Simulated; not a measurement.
H$_{2}$S, triplet, at the geometry of the source list (a higher spin typed on purpose: for a closed-shell molecule this is an excited state); the program with CCSD(T)/6-31G**.

The input:
Input:
```yaml
crystal:
  periodic: [false, false, false]
  atoms:
    - {symbol: S, position_ang: [-0.03610000, 0.61230000, -0.00000000]}
    - {symbol: H, position_ang: [-0.93710000, -0.36240000, -0.00000000]}
    - {symbol: H, position_ang: [0.97320000, -0.24990000, 0.00000000]}
basis:
  gaussian:
    orbitals: 6-31G__.json
magnetization: {spin_polarized: true, initial_magnetization: 2}
correlation: {method: ccsd_t}
```
The basis file holds 6-31G** in the JSON format of the Basis Set Exchange.

The log (banner, timings and long lists left out):

```
Functional definition: HF
275 factors; integrals over basis functions are off by at most 7.3e-4 eV
mean field evaluation 1: about -10842.3058 eV, gradient 7.8e0 eV
mean field evaluation 2: about -10842.3435 eV, gradient 7.8e0 eV
mean field evaluation 4: about -10842.8791 eV, gradient 8.8e-1 eV
mean field evaluation 8: about -10842.8916 eV, gradient 3.6e-3 eV
mean field evaluation 16: about -10842.8414 eV, gradient 2.6e-1 eV
mean field evaluation 32: about -10841.7097 eV, gradient 8.0e-1 eV
mean field evaluation 64: about -10841.7232 eV, gradient 4.8e-2 eV
a density is far from that of the atoms, so the factors are made again for it
287 factors; integrals over basis functions are off by at most 6.9e-4 eV
mean field evaluation 96: about -10842.8222 eV, gradient 2.4e0 eV
mean field evaluation 128: about -10841.7233 eV, gradient 3.3e-2 eV
mean field evaluation 160: about -10841.7233 eV, gradient 4.1e-3 eV
mean field -10842.89165023 eV, -398.4689185701 hartree, gradient 3.4e-6 eV, S^2 2.016320; 5 other end points of the search recorded, 0 dependent functions left out
determinant -10842.89165023 eV, -398.4689185701 hartree, with singles and doubles -10846.75203351 eV, -398.6107850389 hartree
determinant -10841.72334112 eV, -398.4259840020 hartree, with singles and doubles -10845.67924113 eV, -398.5713606459 hartree
determinant -10840.62367399 eV, -398.3855719807 hartree, with singles and doubles -10844.50226010 eV, -398.5281073910 hartree
5 core orbitals not correlated
reference -10842.89165023 eV, -398.4689185701 hartree; 5, 3 occupied and 19, 21 virtual orbitals, 287 factors
second order -3.20281432 eV of doubles, -0.00000000 eV of singles
cycle   1  -3.86043927 eV  change   -5.6e-5 eV  update   1.4e-4
cycle   2  -3.86045754 eV  change   -1.8e-5 eV  update   8.4e-5
cycle   3  -3.86044883 eV  change    8.7e-6 eV  update   2.2e-5
cycle   4  -3.86044478 eV  change    4.0e-6 eV  update   9.5e-6
perturbative correction -0.07554026 eV, -0.0027760533 hartree
Total energy: -10846.82763527 eV, -398.6135633525 hartree
```
